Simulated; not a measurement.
**Question.** Name a neutral molecule of C, F, O and H with size of the dipole moment (ωB97M-V/def2-TZVPP) between 1.80 and 2.10 D and HOMO energy (B3LYP/def2-TZVPP) between -7.80 and -7.50 eV (PBE0-D4/def2-TZVP geometry).

**Answer.** `COC1(F)C=C1` (2.04 D, -7.54 eV); `OC1(F)CC1` (1.86 D, -7.74 eV); `O=CCOCF` (1.89 D, -7.51 eV); `C=C1OC1(F)F` (1.86 D, -7.71 eV). Other molecules can fit too; these were computed, each in one conformer that needn't be the lowest.

B3LYP here is the variant with VWN-RPA as its local correlation; programs differ in this.

Wall times of runs on species here: PBE0-D4/def2-TZVP relaxation (4 runs), 13 to 31 s each. They ran on 4 threads of Arm Neoverse V1 or Arm Neoverse V2. Shared hosts; development build.
